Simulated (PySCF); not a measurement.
Gas-phase reaction: 3 (CH3)3Si + CH3COOH ⇌ 3 (CH3)2Si + 2 CH3OCH3 + CH

Method: PySCF energies plus ideal-gas RRHO corrections (1 bar). † marks an energy on the PBE0/def2-TZVP geometry and frequencies; other levels use their own. 6-31G* has spherical d functions here. Open shells (unrestricted): (CH3)3Si (multiplicity 2), CH (multiplicity 2, electronic degeneracy 4); the rest are closed-shell singlets. Spin-orbit splitting is ignored; it lowers the true energy and changes the entropy of CH. B3LYP is the form with VWN-RPA correlation. No R ln 2 is added for the mirror-image form of (CH3)2Si. (CH3)3Si, (CH3)2Si: computed as isolated molecules; such fragments, hydroxides, amides, oligomers or adducts are transient or little studied in the gas. The harmonic model lacks anharmonicity and excited electronic states, which grow with temperature; levels with a mode under 35 cm⁻¹ are left out. Internal rotation in (CH3)3Si, CH3COOH, (CH3)2Si, CH3OCH3 is treated as a harmonic vibration of one conformer, which makes the entropy rough. Warning, spin contamination: CH (B3LYP/def2-TZVP†, M06-2X/def2-TZVP†, PBE/def2-SVP, PBE0/def2-QZVP†, PBE0/def2-TZVP, r2SCAN/def2-TZVP†, ωB97X-V/def2-TZVP†).

| level | ΔE electronic, kJ | ΔH°(298 K), kJ | ΔS°(298 K), J/K | ΔG°(1400 K), kJ |
|---|---|---|---|---|
| B3LYP/6-31G* | 985 | 962 | 306 | 555 |
| B3LYP/def2-TZVP† | 1009 | 986 | 302 | 585 |
| M06-2X/def2-TZVP† | 1034 | 1011 | 302 | 610 |
| PBE/def2-SVP | 1095 | 1071 | 296 | 680 |
| PBE0/def2-QZVP† | 1101 | 1078 | 302 | 676 |
| PBE0/def2-TZVP | 1101 | 1078 | 302 | 676 |
| r2SCAN/def2-TZVP† | 1145 | 1121 | 302 | 720 |
| ωB97X-V/def2-TZVP† | 1055 | 1031 | 302 | 630 |
ΔH° is lowest at B3LYP/6-31G* and highest at r2SCAN/def2-TZVP†. No reference value is set beside these.
